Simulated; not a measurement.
The input, for the program:

```yaml
crystal:
  periodic: [false, false, false]
  atoms:
    - {symbol: Si, position_ang: [0.000000, 0.000000, 0.075579]}
    - {symbol: C, position_ang: [0.000000, 0.000000, -1.650691]}
    - {symbol: H, position_ang: [0.000000, 0.000000, 1.575112]}
basis:
  gaussian: {orbitals: cc-pVDZ}
total_charge: 1
magnetization: {spin_polarized: false, initial_magnetization: 2}
correlation: {method: ccsd_t, frozen_orbitals: {Si: 0}}
```

```sh
$ dft run in.yaml --threads 1 --pin off --events-out ev --progress --plain --max-ram 2393MiB
```

Q: One thing in this input was set wrong on purpose, beside settings that are merely unusual. What is the gravest fault, and what does the program do?

A: Wrong frozen-orbital counts. How the run ends: refused.
```
Error: "frozen_orbitals" has no count for C
```

Time and hardware: the CCSD(T)/cc-pVDZ run behind this (3 atoms in its input) lasted 0.06 s of wall time on one thread of Intel Xeon Platinum 8259CL. The host was shared with other jobs. The program was a development build.
